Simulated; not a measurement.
Born–Oppenheimer molecular dynamics of C2H6FNO2 (12 atoms, charge 0, multiplicity 1). It starts from a rough guess of a transition structure, not a stationary point.

These are results of UKS r2SCAN/STO-3G, not measurements.

* ensemble: NVE (velocity Verlet)
* time step: 0.5 fs
* steps asked: 117
* starting velocities drawn for: 1000 K
* seed: 949294

First frame:

```xyz
12
Properties=species:S:1:pos:R:3
H -0.865 -1.883 0.022
O -0.186 -0.945 0.550
C -0.164 -0.011 -0.317
O 0.486 1.124 -0.054
C 1.138 1.215 1.204
N -0.759 -0.141 -1.462
H -1.333 -1.347 -1.490
F -1.514 -2.364 -0.871
H 0.411 1.169 2.018
H 1.647 2.175 1.204
H 1.856 0.400 1.325
H -0.719 0.609 -2.129
```

(1) How far do the bonds stretch over the last three quarters of this one trajectory? (Pairs bonded in most of those frames.)

Results:

(1) 
| bond | mean (Å) | spread (Å) | shortest | longest |
| --- | --- | --- | --- | --- |
| O2–C3 | 1.347 | 0.053 | 1.26 | 1.47 |
| C3–O4 | 1.442 | 0.060 | 1.33 | 1.52 |
| C3–N6 | 1.381 | 0.038 | 1.32 | 1.45 |
| O4–C5 | 1.514 | 0.052 | 1.43 | 1.59 |
| C5–H9 | 1.111 | 0.015 | 1.08 | 1.14 |
| C5–H10 | 1.116 | 0.036 | 1.06 | 1.17 |
| C5–H11 | 1.114 | 0.037 | 1.06 | 1.16 |
| N6–H12 | 1.058 | 0.036 | 0.99 | 1.12 |

Pairs bonded in part of these frames only: H1–O2 51 %, H1–F8 19 %, N6–H7 25 %, H7–F8 22 %.

Mean temperature of the second half: 760 K. The conserved energy stayed within 0.39 meV per atom of its start (net change 0.038 meV per atom), so the integration is sound. A run of 0.059 ps of so small a system gives no equilibrium averages. The orbitals were unrestricted but ended closed-shell. Limits of this set-up: minimal basis.

The run took 22 min on 1 thread of Arm Neoverse N1, on a shared host, peak memory 0.18 GiB.
